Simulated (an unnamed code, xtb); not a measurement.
C2FOS−: which of two structures lies lower

Structure a is `O=C=C(F)[S-]`, a singlet and structure b is a singlet given by its coordinates. Both are isolated ions in the gas phase, relaxed with BLYP-D3(BJ)/def2-SVPD.

a (Å):

```xyz
5

C     0.4760   -0.9663    0.5749
C     0.1757   -1.3266    1.8179
F     0.6039   -0.3944    2.8433
O     0.7239   -0.6874   -0.5756
S    -0.6616   -2.7869    2.2377
```

b (Å):

```xyz
5

C     0.2215    0.2278   -0.4257
C    -0.2603    0.0124    0.8623
F    -0.8942    0.6078   -1.3157
O     1.3580    0.3424   -0.8883
S    -0.6973   -1.2454    1.8291
```

Close contacts (Å): C1–C2 1.39, C1–F3 1.48, C1–O4 1.23, C2–S5 1.65.

Task: Which of the two would you expect CCSD(T)/def2-SVPD + ΔMP2/def2-TZVPPD electronic energies to favour?

Result: Too close to call at this level: CCSD(T)/def2-SVPD + ΔMP2/def2-TZVPPD gives E(b) − E(a) = −0.45 kcal/mol.

Level by level:

```
                               level               geometry  E(b) − E(a) (kcal/mol)  departure from the last row (kcal/mol)  job, with rough time for the two
                            GFN2-xTB               GFN2-xTB                     +6.24                                   +6.69                      optimisation
                           HF/STO-3G               GFN2-xTB                    +12.71                                  +13.16              single point, 0.31 s
                 r2SCAN-D4/def2-SVPD               GFN2-xTB                     −0.77                                   −0.32               single point, 2.8 s
               BLYP-D3(BJ)/def2-SVPD  BLYP-D3(BJ)/def2-SVPD                     +0.65                                   +1.09                optimisation, 31 s
                        HF/def2-SVPD  BLYP-D3(BJ)/def2-SVPD                     +1.42                                   +1.87           part of the CCSD(T) run
                       MP2/def2-SVPD  BLYP-D3(BJ)/def2-SVPD                     +1.34                                   +1.79           part of the CCSD(T) run
                   CCSD(T)/def2-SVPD  BLYP-D3(BJ)/def2-SVPD                     +0.21                                   +0.65                      single point
CCSD(T)/def2-SVPD + ΔMP2/def2-TZVPPD  BLYP-D3(BJ)/def2-SVPD                     −0.45                                                        single point, 42 s
```

The largest departure from CCSD(T)/def2-SVPD + ΔMP2/def2-TZVPPD is that of HF/STO-3G, 13.16 kcal/mol. The closed-shell reference of b is unstable towards spin breaking, so its energies are less sure. The last row adds to CCSD(T) the change of the MP2 difference between the two basis sets, here −0.65 kcal/mol.

With harmonic frequencies from BLYP-D3(BJ)/def2-SVPD (ideal gas, rigid rotor, one conformer each, 298.15 K, 1 atm): on the last row, ΔE + ΔZPE = −0.47, ΔH = −0.57, ΔG = −0.47 kcal/mol.

The T1 diagnostic of structures a and b is large, so the coupled-cluster value is less sure. The correlated steps freeze 9 core orbitals. Mirror images aren't counted in ΔG. Codes used: unnamed code, xtb 6.7.1; the last row on 2 threads of Intel(R) Xeon(R) Processor @ 2.70GHz on a shared host.
